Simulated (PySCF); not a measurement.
C$_{2}$H$_{6}$O, triplet, at the geometry of the source list (a higher spin typed on purpose: for a closed-shell molecule this is an excited state) (in this run its highest filled SCF level lies above zero, so its values depend strongly on the basis, on diffuse functions most of all); HF/STO-3G (PySCF).

The PySCF input:
```python
from pyscf import gto, scf

mol = gto.M(
    atom='''
C     1.166400    0.054900   -0.080300
O    -0.035400    0.252900   -0.778300
C    -1.170100   -0.028400   -0.001100
H     1.269100   -0.987300    0.248000
H     1.227500    0.706800    0.800500
H     1.971500    0.299500   -0.769600
H    -1.176000   -1.074500    0.331000
H    -2.035400    0.156600   -0.633700
H    -1.217600    0.619600    0.883400
''',
    basis='sto-3g',
    charge=0,
    spin=2,
    verbose=5,
)

mf = scf.UHF(mol)
mf.kernel()
mf.analyze()
```

Output, abridged:

```
PySCF version 2.14.0

[INPUT] verbose = 5
[INPUT] max_memory = 4000
[INPUT] num. atoms = 9
[INPUT] num. electrons = 26
[INPUT] charge = 0
[INPUT] spin (= nelec alpha-beta = 2S) = 2
[INPUT] symmetry False subgroup None
[INPUT] Mole.unit = angstrom
[INPUT] Symbol           X                Y                Z      unit          X                Y                Z       unit  Magmom
[...]
[INPUT] ---------------- BASIS SET ----------------
[INPUT] l, kappa, [nprim/nctr], expnt,             c_1 c_2 ...
[INPUT] C
[...]
                                13.045096         0.53532814
                                3.5305122         0.44463454
[...]
                                0.6834831         0.39951283
                                0.2222899         0.70011547
[...]
                                0.6834831         0.60768372
                                0.2222899         0.39195739
[INPUT] H
[...]
                                0.62391373        0.53532814
                                0.1688554         0.44463454
[INPUT] O
[...]
                                23.808861         0.53532814
                                6.4436083         0.44463454
[...]
                                1.1695961         0.39951283
                                0.380389          0.70011547
[...]
                                1.1695961         0.60768372
                                0.380389          0.39195739

nuclear repulsion = 84.1888614678707
number of shells = 15
number of NR pGTOs = 63
number of NR cGTOs = 21
basis = sto-3g
ecp = {}

******** <class 'pyscf.scf.uhf.UHF'> ********
method = UHF
initial guess = minao
damping factor = 0
level_shift factor = 0
DIIS = <class 'pyscf.scf.diis.CDIIS'>
diis_start_cycle = 1
diis_space = 8
diis_damp = 0
SCF conv_tol = 1e-09
SCF conv_tol_grad = None
SCF max_cycles = 50
direct_scf = True
direct_scf_tol = 1e-13
number electrons alpha = 14  beta = 12
Set gradient conv threshold to 3.16228e-05
E1 = -372.18603257110203  E2 = 135.57657308579496  Ecoul = 156.42899197357673  Exc = -20.852418887781766
init E= -152.420598017436
cond(S) = 10.182678117345095

  alpha mo_energy =
[-20.58621999 -11.09441875 -11.09413569  -1.73577819  -1.20049579
  -0.98484119  -0.60234657  -0.5987131   -0.59427294  -0.41467656
  -0.38475288  -0.36023507  -0.27174569   0.39231966   0.48498525
   0.57106448   0.58471817   0.60278469   0.61008409   0.61311642
   0.65929897]
  beta  mo_energy =
[...]
converged SCF energy = -151.767915674765  <S^2> = 2.0095573  2S+1 = 3.0063648
Total Energy =                        -151.767915674765334
[...]
1 O 1s          -0.00000
1 O 2s           0.00007
1 O 2px          0.36481
1 O 2py          0.01299
1 O 2pz         -0.01231
2 C 1s          -0.00384
2 C 2s           0.29789
2 C 2px         -0.08927
2 C 2py          0.12584
2 C 2pz         -0.39293
3 H 1s          -0.03498
4 H 1s          -0.03509
5 H 1s           0.40477
6 H 1s           0.03506
7 H 1s          -0.40452
8 H 1s           0.03518

To work with the spin densities directly, `use mulliken_meta_spin()` only printing them here.

 ** Mulliken spin pop alpha/beta on meta-lowdin orthogonal AOs **
 ** Mulliken Spin Density (per AO)  **
spin_pop of  0 C 1s       -0.00001
spin_pop of  0 C 2s        0.06629
spin_pop of  0 C 2px       0.24243
spin_pop of  0 C 2py       0.01487
spin_pop of  0 C 2pz       0.08835
spin_pop of  1 O 1s        0.00003
spin_pop of  1 O 2s        0.17696
spin_pop of  1 O 2px      -0.07061
spin_pop of  1 O 2py       0.86701
spin_pop of  1 O 2pz       0.26276
spin_pop of  2 C 1s       -0.00001
spin_pop of  2 C 2s        0.06627
spin_pop of  2 C 2px       0.22005
spin_pop of  2 C 2py       0.02050
spin_pop of  2 C 2pz       0.10490
spin_pop of  3 H 1s        0.00030
spin_pop of  4 H 1s        0.00029
spin_pop of  5 H 1s       -0.03052
spin_pop of  6 H 1s        0.00032
spin_pop of  7 H 1s       -0.03050
spin_pop of  8 H 1s        0.00031
 ** Mulliken Spin Density (per atom)  **
spin density of  0 C =      0.41194
spin density of  1 O =      1.23616
spin density of  2 C =      0.41171
spin density of  3 H =      0.00030
spin density of  4 H =      0.00029
spin density of  5 H =     -0.03052
spin density of  6 H =      0.00032
spin density of  7 H =     -0.03050
spin density of  8 H =      0.00031
 ** Mulliken pop alpha/beta on meta-lowdin orthogonal AOs **
 ** Mulliken pop       alpha | beta **
[...]
In total            14.00000 | 12.00000
 ** Mulliken atomic charges   ( Nelec_alpha | Nelec_beta ) **
charge of  0C =     -0.15209  (     3.28201      2.87008 )
charge of  1O =      0.16694  (     4.53461      3.29845 )
charge of  2C =     -0.15202  (     3.28187      2.87016 )
charge of  3H =      0.02751  (     0.48640      0.48610 )
charge of  4H =      0.02751  (     0.48639      0.48610 )
charge of  5H =      0.01355  (     0.47796      0.50848 )
charge of  6H =      0.02752  (     0.48640      0.48608 )
charge of  7H =      0.01357  (     0.47797      0.50847 )
charge of  8H =      0.02752  (     0.48639      0.48609 )
Dipole moment(X, Y, Z, Debye):  0.00078, -0.01011,  0.03095
```
